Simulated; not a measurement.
Born–Oppenheimer molecular dynamics of C$_{2}$HNO$_{2}$ (6 atoms, charge 0, multiplicity 1). It starts at the highest image of a converged band, a first-order saddle point between two minima.

All numbers below come from an electronic-structure code, RKS PBE0-D4/def2-SVP.

```
ensemble                      : NVE (velocity Verlet)
time step                     : 0.5 fs
steps asked                   : 200
starting velocities drawn for : 300 K
seed                          : 6259
```

Frames 2.5 fs apart, positions in Å, forces in eV/Å.

Velocities at 60.0 fs (Å/ps):

```
N 4.56 5.24 -11.57
C -12.91 7.94 21.18
O -5.16 -7.66 -6.11
C 16.55 4.01 2.08
O -4.26 -5.15 -3.29
H 42.64 -12.00 32.76
```

```xyz
6
Properties=species:S:1:pos:R:3:forces:R:3 time_fs=60.0 energy_less_start_eV=-0.888 T=2019
N 1.307 -1.843 0.592 -0.97 2.14 -1.15
C 0.743 -0.831 0.362 -1.41 1.06 3.51
O -0.126 0.324 0.762 3.64 -4.33 -3.92
C -0.542 0.913 -0.448 0.90 -0.83 -0.12
O -0.122 0.701 -1.562 -1.15 0.54 2.96
H -1.312 1.490 0.063 -1.00 1.41 -1.30
6
Properties=species:S:1:pos:R:3:forces:R:3 time_fs=62.5 energy_less_start_eV=-1.258 T=2734
N 1.316 -1.825 0.561 -1.72 3.19 -0.91
C 0.708 -0.810 0.423 -0.16 -0.80 2.74
O -0.132 0.297 0.741 3.73 -4.14 -2.55
C -0.499 0.921 -0.443 -0.28 -0.46 -0.20
O -0.134 0.689 -1.565 -0.64 0.57 2.47
H -1.241 1.510 0.105 -0.92 1.65 -1.54
6
Properties=species:S:1:pos:R:3:forces:R:3 time_fs=65.0 energy_less_start_eV=-1.838 T=3852
N 1.318 -1.793 0.526 -1.91 3.20 -0.33
C 0.672 -0.793 0.498 1.30 -2.61 1.16
O -0.124 0.254 0.709 2.09 -2.06 -0.80
C -0.457 0.927 -0.439 -2.11 0.87 0.29
O -0.149 0.679 -1.559 0.07 0.30 1.20
H -1.218 1.620 0.056 0.57 0.29 -1.52
6
Properties=species:S:1:pos:R:3:forces:R:3 time_fs=67.5 energy_less_start_eV=-2.009 T=4182
N 1.312 -1.748 0.489 -0.85 1.36 0.24
C 0.643 -0.789 0.578 2.58 -3.83 -0.53
O -0.109 0.205 0.675 -1.03 1.88 0.87
C -0.426 0.937 -0.434 -2.54 1.46 0.02
O -0.164 0.670 -1.548 0.66 -0.15 -0.21
H -1.165 1.750 -0.079 1.18 -0.73 -0.38
6
Properties=species:S:1:pos:R:3:forces:R:3 time_fs=70.0 energy_less_start_eV=-1.617 T=3427
N 1.302 -1.698 0.454 1.81 -2.43 0.15
C 0.626 -0.803 0.656 1.91 -2.50 -1.11
O -0.098 0.162 0.643 -3.81 5.38 1.86
C -0.406 0.954 -0.429 -1.31 0.49 -0.79
O -0.176 0.661 -1.538 0.94 -0.60 -1.28
H -1.050 1.843 -0.235 0.46 -0.34 1.17
6
Properties=species:S:1:pos:R:3:forces:R:3 time_fs=72.5 energy_less_start_eV=-1.073 T=2377
N 1.301 -1.658 0.418 4.21 -5.38 -0.57
C 0.618 -0.828 0.730 -0.51 0.75 -0.86
O -0.100 0.139 0.619 -4.33 5.85 2.56
C -0.394 0.973 -0.428 0.16 -0.95 -1.32
O -0.185 0.650 -1.532 0.79 -0.80 -1.79
H -0.906 1.920 -0.325 -0.31 0.53 1.98
6
Properties=species:S:1:pos:R:3:forces:R:3 time_fs=75.0 energy_less_start_eV=-0.995 T=2225
N 1.316 -1.639 0.381 2.88 -3.67 0.06
C 0.609 -0.852 0.798 -0.52 1.07 -2.02
O -0.118 0.137 0.604 -3.20 4.04 3.31
C -0.380 0.988 -0.434 0.51 -0.47 -1.23
O -0.191 0.636 -1.533 0.35 -0.52 -1.74
H -0.776 2.017 -0.301 -0.02 -0.46 1.62
6
Properties=species:S:1:pos:R:3:forces:R:3 time_fs=77.5 energy_less_start_eV=-0.978 T=2190
N 1.343 -1.636 0.344 -0.44 -0.08 2.07
C 0.597 -0.870 0.855 1.17 -0.23 -4.55
O -0.148 0.150 0.602 -1.57 1.58 3.90
C -0.364 1.001 -0.445 0.78 0.24 -0.60
O -0.196 0.620 -1.541 -0.07 0.11 -1.29
H -0.648 2.086 -0.185 0.12 -1.61 0.48
6
Properties=species:S:1:pos:R:3:forces:R:3 time_fs=80.0 energy_less_start_eV=-0.791 T=1831
N 1.368 -1.633 0.317 -2.47 1.84 3.43
C 0.591 -0.889 0.890 1.80 -0.34 -6.25
O -0.185 0.169 0.614 -0.05 -0.61 4.02
C -0.345 1.014 -0.460 1.23 -0.53 0.01
O -0.201 0.604 -1.553 -0.31 0.81 -0.56
H -0.515 2.067 -0.040 -0.21 -1.16 -0.66
6
Properties=species:S:1:pos:R:3:forces:R:3 time_fs=82.5 energy_less_start_eV=-0.641 T=1541
N 1.383 -1.624 0.303 -2.61 1.85 3.42
C 0.593 -0.909 0.894 0.96 0.75 -6.21
O -0.221 0.186 0.641 1.12 -2.19 3.51
C -0.319 1.025 -0.474 1.39 -2.29 0.11
O -0.207 0.591 -1.568 -0.32 1.32 0.26
H -0.394 1.985 0.069 -0.54 0.56 -1.08
6
Properties=species:S:1:pos:R:3:forces:R:3 time_fs=85.0 energy_less_start_eV=-0.671 T=1598
N 1.388 -1.607 0.303 -0.90 0.25 2.00
C 0.600 -0.926 0.868 -1.35 2.89 -4.39
O -0.253 0.195 0.681 1.97 -3.05 2.33
C -0.286 1.024 -0.488 0.96 -2.91 0.49
O -0.214 0.583 -1.581 -0.15 1.34 0.75
H -0.304 1.933 0.116 -0.53 1.47 -1.17
6
Properties=species:S:1:pos:R:3:forces:R:3 time_fs=87.5 energy_less_start_eV=-0.900 T=2041
N 1.390 -1.589 0.312 1.61 -1.91 0.14
C 0.599 -0.927 0.821 -4.12 5.20 -1.83
O -0.278 0.192 0.730 2.51 -3.10 0.64
C -0.249 1.010 -0.499 0.25 -1.58 1.72
O -0.221 0.580 -1.592 0.08 0.84 0.80
H -0.244 1.958 0.091 -0.33 0.55 -1.47
```

Of the whole run (100 fs, mean temperature of the second half 2333 K): The conserved energy stayed within 0.43 meV per atom of its start (net change -0.11 meV per atom), so the integration is sound. The system heated up, since it started high on the potential surface and ran downhill. A run of 0.1 ps of so small a system gives no equilibrium averages. The orbitals stay closed-shell, which can raise the energy where a bond breaks towards radicals; this wasn't checked here.

Run time: 4.3 min on 1 CPU thread of a shared host.
